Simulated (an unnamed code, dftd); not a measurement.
Reaction: ClF (SMILES FCl) → F (doublet) + Cl (doublet) (the Cl-F bond breaks)
Each species at its own B3LYP-D3(BJ)/def2-TZVP minimum (unnamed code).

Wanted: bond dissociation energy (enthalpy at 298 K, B3LYP-D3(BJ) rigid-rotor harmonic-oscillator terms), in kcal/mol. UHF or UKS for unpaired electrons; spin-orbit terms are left out. Correlated methods leave the cores frozen. Rows without X2C or -DK are non-relativistic. CBS(X,Y): correlation extrapolated as X^-3, Hartree-Fock from the larger set (Q,5: extrapolated as (X+1)exp(-9√X)). A bracket is a step between two methods taken in the basis named. The functionals are non-relativistic, so their misses hold any scalar relativity. Double hybrids freeze cores in their MP2 part. '+ core + X2C': CCSD(T) terms for core correlation (cc-pwCVTZ, 1s frozen past Ne) and scalar relativity (cc-pVTZ-DK).

Compared with CCSD(T)/CBS(cc-pV(Q+d)Z,cc-pV(5+d)Z) + [CCSDT(Q) - CCSD(T)]/cc-pV(Q+d)Z + [CCSDTQ - CCSDT(Q)]/cc-pV(D+d)Z + core + X2C (unnamed code): 62.6 kcal/mol.

Costs are rough ratios of core time, to one figure, on one kind of shared machine, summed over the single points of the molecules; atoms, geometries and frequencies are left out. The first row took roughly 0.8 core seconds; short runs hold start-up time.

| level | program | cost relative to the first row |
|---|---|---|
| B3LYP-D3(BJ)/def2-TZVPD | unnamed code + dftd3 | 1 |
| B3LYP-D4/def2-TZVPD | unnamed code + dftd4 | 1 |
| B2PLYP-D3(BJ)/def2-TZVPD | unnamed code + dftd3 | 2 |
| wB97X-V/def2-TZVPD | unnamed code | 2 |
| CCSD(T)/CBS(cc-pV(Q+d)Z,cc-pV(5+d)Z) | unnamed code | 40 |
| CCSD(T)/CBS(cc-pV(Q+d)Z,cc-pV(5+d)Z) + core + X2C | unnamed code | 50 |
| CCSDT(Q)/cc-pV(T+d)Z | unnamed code | 70 |

**Question.** Among the rows that cost no more than wB97X-V/def2-TZVPD, which comes nearest?

**Answer.** wB97X-V/def2-TZVPD.
```csv
level,difference (kcal/mol)
B3LYP-D3(BJ)/def2-TZVPD,-2.1
B3LYP-D4/def2-TZVPD,-2.1
B2PLYP-D3(BJ)/def2-TZVPD,-3.1
wB97X-V/def2-TZVPD,-0.9
"CCSD(T)/CBS(cc-pV(Q+d)Z,cc-pV(5+d)Z)",-0.3
"CCSD(T)/CBS(cc-pV(Q+d)Z,cc-pV(5+d)Z) + core + X2C",-0.3
CCSDT(Q)/cc-pV(T+d)Z,-6.7
```
